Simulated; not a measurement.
The input, for the program:

```yaml
crystal:
  periodic: [false, false, false]
  atoms:
    - {symbol: Ga, position_ang: [0.000000, 0.013067, 0.485320]}
    - {symbol: Be, position_ang: [0.000000, -0.332900, -3.491041]}
    - {symbol: H, position_ang: [0.000000, 2.072615, -2.357370]}
basis:
  gaussian: {orbitals: cc-pVDZ}
correlation: {method: fic_mrcisd_q, electrons: outside_noble_gas, active_space: {window: {electrons: 6, orbitals: 9}, shells: [{species: Be, l: s, shell: 2}, {species: Be, l: p, shell: 2}, {species: Ga, l: s, shell: 4}, {species: Ga, l: p, shell: 4}, {species: H, l: s, shell: 1}]}}
```

```sh
$ dft run in.yaml --threads 1 --pin off --events-out ev --progress --plain --max-ram 2393MiB
```

The program prints:

```
871 factors; integrals over basis functions are off by at most 1.8e-7 eV
mean field evaluation 1: about -52740.4077 eV, gradient 1.1e1 eV
mean field evaluation 2: about -52740.4207 eV, gradient 1.1e1 eV
mean field evaluation 4: about -52741.8527 eV, gradient 6.6e-1 eV
mean field evaluation 8: about -52741.8595 eV, gradient 1.8e-1 eV
mean field evaluation 16: about -52728.7191 eV, gradient 1.8e1 eV
mean field evaluation 32: about -52741.8577 eV, gradient 3.2e-1 eV
mean field -52741.86046270 eV, -1938.2276222870 hartree, gradient 2.8e-6 eV, S^2 0.000000; 1 other end points of the search recorded, 0 dependent functions left out; unrestricted orbitals would lower it
reference -52741.86046270 eV, -1938.2276222870 hartree; 18, 18 occupied and 28, 28 virtual orbitals, 871 factors
state -52744.85717609 eV, -1938.3377494732 hartree
contracted CI cycle   1: correlation 0.00000000 eV, 0.0000000000 hartree, residual 4.81e0 eV
contracted CI cycle   2: correlation -0.74309948 eV, -0.0273084023 hartree, residual 1.19e0 eV
contracted CI cycle   3: correlation -0.78397646 eV, -0.0288106036 hartree, residual 2.91e-1 eV
contracted CI cycle   4: correlation -0.78626637 eV, -0.0288947561 hartree, residual 7.50e-2 eV
contracted CI cycle   5: correlation -0.78641898 eV, -0.0289003643 hartree, residual 2.22e-2 eV
contracted CI cycle   6: correlation -0.78643116 eV, -0.0289008121 hartree, residual 5.14e-3 eV
contracted CI cycle   7: correlation -0.78643185 eV, -0.0289008376 hartree, residual 1.35e-3 eV
contracted CI cycle   8: correlation -0.78643190 eV, -0.0289008394 hartree, residual 3.84e-4 eV
state -52744.85717609 eV, -1938.3377494732 hartree; corrected -52745.66853330 eV, -1938.3675663004 hartree
Total energy: -52745.66853330 eV, -1938.3675663004 hartree
Checks for a lower state left out: starts, orbital_swaps
```

Natural occupations: 1.9251 1.8132 1.6202 0.3689 0.0745 0.0678 0.0553 0.0378 0.0373.

For the same geometry and basis full CI lies 14.9 meV lower.

Ran on 1 thread of Arm Neoverse V2, shared host: 5.5 s wall, 0.34 GiB peak host memory.
